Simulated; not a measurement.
C4H7NO can be A, `C=C(C=N)OC`, or B, `CN/C=C/C=O`.

Isolated molecules relaxed with PBE0-D4/def2-TZVP; ΔE leaves out vibrations. CCSD(T)/CBS adds triple-zeta CCSD(T) − MP2 to the extrapolated MP2 energy (def2 sets, frozen cores). DFT in def2-TZVPP. One conformer a species, not always the lowest.

A:

Z-matrix (Å, degrees):
```
C
O 1 1.419
H 1 1.089 2 106.7
H 1 1.095 2 110.7 3 -119.0
H 1 1.095 2 111.5 3 119.4
C 2 1.366 1 113.9 3 -175.2
C 6 1.472 2 115.9 1 88.1
C 6 1.330 2 121.8 1 -94.7
N 7 1.265 6 125.9 2 4.5
H 7 1.093 6 115.4 2 -176.2
H 8 1.083 6 120.1 2 -177.5
H 8 1.083 6 121.3 2 1.3
H 9 1.024 7 109.3 6 0.6
```

B:

```xyz
13

C    -0.2628    1.2209    1.8812
N    -0.2347    1.0088    0.4584
C     0.1079   -0.1568   -0.1150
C    -0.0048   -0.4914   -1.4205
C     0.4552   -1.7822   -1.8575
O     0.4118   -2.2062   -2.9921
H     0.4461    0.5439    2.3593
H    -1.2535    1.0418    2.3146
H     0.0395    2.2427    2.1186
H    -0.6911    1.6935   -0.1212
H     0.5386   -0.8839    0.5715
H    -0.4313    0.1816   -2.1575
H     0.8790   -2.4128   -1.0398
```

Problem. Which is lower in electronic energy at CCSD(T)/CBS, and by how much? (Estimate.)

Solution. Computed: B, by 70.2 kJ/mol.

Problem. Give E(B) − E(A) in kJ/mol with CCSD(T)/def2-TZVPP, ωB97M-V, CCSD/def2-TZVPP, BLYP-D4, B2PLYP, MP2/def2-TZVPP, HF/def2-TZVPP. (Best estimate.)

Solution. The program gave: CCSD(T)/def2-TZVPP -67.4, ωB97M-V -78.5, CCSD/def2-TZVPP -67.5, BLYP-D4 -89.9, B2PLYP -87.1, MP2/def2-TZVPP -79.1, HF/def2-TZVPP -78.3. None reverses the order clearly.

Problem. Does the order hold for the free energy at 298.15 K (harmonic terms from PBE0-D4)? (An estimate is asked.)

Solution. Computed: Yes: G(B) − G(A) = -69.9 kJ/mol, for one conformer each. Modes under 60 cm⁻¹, often nearly free rotors, make the harmonic entropy too high.

Largest T1 diagnostic: 0.015.

Leaving LDA and LC-ωPBE aside and taking each functional with its dispersion term where it has one, the values, not all of them listed here, spread over 20.1 kJ/mol, from PBE-D4 to ωB97M-V. At CCSD(T), def2-SVP lies −5.8 kJ/mol from the extrapolated value and def2-TZVPP +2.8 kJ/mol.

Wall-clock times of runs on species here (13 atoms): BLYP-D4/def2-TZVPP single point (2 runs), 2.4 to 2.6 s each; LC-wPBE/def2-TZVPP single point (2 runs), 3.1 to 3.4 s each; B97M-V/def2-TZVPP single point (2 runs), 11 s each; CCSD(T)/def2-SVP single point (2 runs), 12 to 13 s each; PBE0-D4/def2-TZVP relaxation (2 runs), 50 to 63 s each; CCSD(T)/def2-TZVPP single point (2 runs), 6.1 to 6.9 min each. They ran on 4 threads of Arm Neoverse V1. The hosts were shared, so the times are rough. The program was a development build.
